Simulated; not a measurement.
C$_{4}$H$_{7}$FS, SMILES `CC(=S)C(C)F`. Charge 0, multiplicity 1. The geometry is a stationary point of PBE0-D4/def2-TZVP. It is one conformer, not always the lowest.

```xyz
13

C     1.224    0.425    1.262
C    -0.068    0.730    0.594
S    -0.708    2.212    0.489
C    -0.780   -0.436   -0.045
C    -0.574   -0.464   -1.545
F    -0.310   -1.632    0.488
H     1.880   -0.133    0.586
H     1.712    1.336    1.600
H     1.045   -0.241    2.113
H    -1.845   -0.375    0.195
H    -1.064   -1.346   -1.961
H    -1.003    0.432   -1.991
H     0.491   -0.507   -1.785
```

Problem. What is the dipole moment at PBE/def2-TZVPP? (Best estimate.)

Solution. The calculation gave: 1.35 D, with components (0.68, -0.99, -0.62) D in this frame, pointing from negative to positive charge.

Problem. And with r2SCAN, B3LYP, ωB97M-V? (An estimate is asked.)

Solution. The calculation gave: r2SCAN 1.45 D, B3LYP 1.29 D, ωB97M-V 1.27 D.

Problem. Give the Mulliken charges with PBE, r2SCAN, B3LYP in def2-TZVPP. (An estimate is asked.)

Solution. Computed: 
```csv
atom,PBE,r2SCAN,B3LYP
C1,-0.21,-0.11,-0.22
C2,0.07,0.05,0.06
S3,-0.24,-0.23,-0.23
C4,0.19,0.27,0.22
C5,-0.27,-0.17,-0.27
F6,-0.21,-0.25,-0.26
H7,0.10,0.07,0.10
H8,0.10,0.07,0.10
H9,0.11,0.08,0.11
H10,0.08,0.05,0.09
H11,0.10,0.06,0.10
H12,0.10,0.07,0.10
H13,0.09,0.05,0.09
```

B3LYP here is the variant with VWN-RPA as its local correlation; programs differ in this.

Wall-clock times of runs on this molecule (13 atoms): PBE0-D4/def2-TZVPP single point, 2.7 s; wB97M-V/def2-TZVPP single point, 6.5 s; PBE0-D4/def2-TZVP relaxation, 12 s. They ran on one NVIDIA H100 GPU, with 2 threads of AMD EPYC 7R13. The hosts and some GPUs were shared, and the program was a development build.
